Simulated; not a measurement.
Input for the program: R-CCSD(T)/aug-cc-pVDZ on CH4 (SMILES C) with ghost functions, monomers drawn apart or pushed together.

Input:
```yaml
crystal:
  periodic: [false, false, false]
  atoms:
    - {symbol: C, position_ang: [-0.01887497, 0.02546749, -0.10358059]}
    - {symbol: H, position_ang: [0.69670926, 0.08019702, 0.71586449]}
    - {symbol: H, position_ang: [0.51196124, 0.02465682, -1.05456223]}
    - {symbol: H, position_ang: [-0.60206231, -0.89292528, -0.02499005]}
    - {symbol: H, position_ang: [-0.68415836, 0.88923236, -0.07213916]}
basis:
  gaussian:
    orbitals: aug-cc-pVDZ
    ghost_atoms:
      - {symbol: N, position_ang: [-1.09715450, 0.05531233, 3.04996941]}
      - {symbol: C, position_ang: [0.10935212, 0.13225548, 3.66215908]}
      - {symbol: O, position_ang: [1.17704986, 0.16715236, 3.09264980]}
      - {symbol: H, position_ang: [-1.14303012, 0.02425430, 2.04407065]}
      - {symbol: H, position_ang: [-1.94830908, 0.03123581, 3.58257311]}
      - {symbol: H, position_ang: [0.02211615, 0.16071740, 4.76385830]}
magnetization: {spin_polarized: false}
correlation: {method: ccsd_t, electrons: outside_noble_gas}
scf: {lower_state_search: off}
```

Question: Predict the final total energy.

Answer: -40.3963 hartree (reference determinant -40.2000, T1 diagnostic 0.007).

Question: How many basis functions does it have, and what does it roughly cost on one machine?

Answer: 155 functions; around 20 core-seconds (rough).
